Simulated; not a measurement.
Input:

Input:
```yaml
crystal:
  periodic: [false, false, false]
  atoms:
    - {symbol: N, position_ang: [-0.00000000, -0.00000000, -0.63622826]}
    - {symbol: N, position_ang: [0.00000000, 0.00000000, 0.63622826]}
basis:
  gaussian:
    orbitals: aug-cc-pVDZ
magnetization: {spin_polarized: true, initial_magnetization: 2}
correlation: {method: ccsd_t, electrons: outside_noble_gas}
output: {forces: true}
```

Q: Which total energy does the run end on?

A: -109.06513 Eh (CCSD(T)/aug-cc-pVDZ) for triplet N2, an excited state; the ground state is a singlet. The basis has 46 functions.

The unrestricted determinant is spin-contaminated: <S^2> is 2.29 against 2.00 for a pure triplet. The T1 diagnostic is large (0.066), and the run flags its result as in doubt: in a small space of natural orbitals, full CI differs from the method by -0.083 eV.
